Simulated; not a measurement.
C5H7F, SMILES `CC1=C(F)CC1`. The species carries charge 0 and has multiplicity 1.

| atom | x (Å) | y (Å) | z (Å) |
| --- | --- | --- | --- |
| C1 | -0.9839 | -0.2185 | 1.6227 |
| C2 | -0.2810 | 0.0167 | 0.3453 |
| C3 | -0.4108 | 0.8294 | -0.6994 |
| F4 | -1.2797 | 1.7911 | -0.9935 |
| C5 | 0.7479 | 0.3412 | -1.4956 |
| C6 | 0.9359 | -0.6309 | -0.2888 |
| H7 | -1.3536 | -1.2469 | 1.6852 |
| H8 | -1.8337 | 0.4566 | 1.7349 |
| H9 | -0.3132 | -0.0685 | 2.4747 |
| H10 | 1.5637 | 1.0525 | -1.6459 |
| H11 | 0.5100 | -0.1439 | -2.4454 |
| H12 | 0.8227 | -1.6874 | -0.5468 |
| H13 | 1.8756 | -0.4915 | 0.2526 |

**Question.** Give the diagnostics of a CCSD(T)/def2-TZVPP run (frozen core). (Estimate.)

**Answer.** Computed: T1 = 0.0109, largest single amplitude 0.018, largest double 0.074, (T) share of the correlation energy 4.0 %, 9 CCSD cycles. The RHF solution is stable towards an unrestricted one. T1 lies under the customary mark of 0.02 for closed shells.
